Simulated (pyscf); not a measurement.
Optimised with ωB97X-D3(BJ)/def2-SVP in PySCF.

PBE/def2-TZVP puts the barrier of water (H₂O) + O=Hf(OH)–OH → HO–Hf(OH)(OH)–OH (addition across a multiple bond or ene-type step; singlet surface; H–O broken, Hf–O, H–O formed) at -30.1 kcal/mol and the reaction energy at -71.2 kcal/mol, from the separated reactants. What do r²SCAN/def2-TZVP, B3LYP-D3(BJ)/def2-TZVP, ωB97M-D3(BJ)/def2-TZVP give on the same structures?

r²SCAN: ΔE‡ = -32.5 kcal/mol, ΔE = -78.1 kcal/mol; B3LYP-D3(BJ): ΔE‡ = -30.3 kcal/mol, ΔE = -78.5 kcal/mol; ωB97M-D3(BJ): ΔE‡ = -30.4 kcal/mol, ΔE = -80.3 kcal/mol. PBE's barrier lies over all of them, by 0.3 to 2.4 kcal/mol. Its reaction energy lies over all of them, by 6.9 to 9.2 kcal/mol. On the reactant side the descent ends in an adduct with a Hf–O contact, 35.5 kcal/mol under the separated species and 2.9 kcal/mol under the saddle at ωB97X-D3(BJ)/def2-TZVP. At PBE, r²SCAN, B3LYP-D3(BJ), ωB97M-D3(BJ) the saddle lies under the separated reactants, which points to a path from their complex (located at ωB97X-D3(BJ) alone). What is counted as formed (Hf–O) is already present as a longer contact in the reactant adduct; forming that adduct is a step of its own. At the saddle there is also a short H–Hf contact that neither side keeps. At ωB97X-D3(BJ) the barrier from the zero used here is -32.6 kcal/mol. This is the saddle that the search found; another between the same sides may lie lower. Elements past Kr carry the def2 core potentials, without spin-orbit coupling.
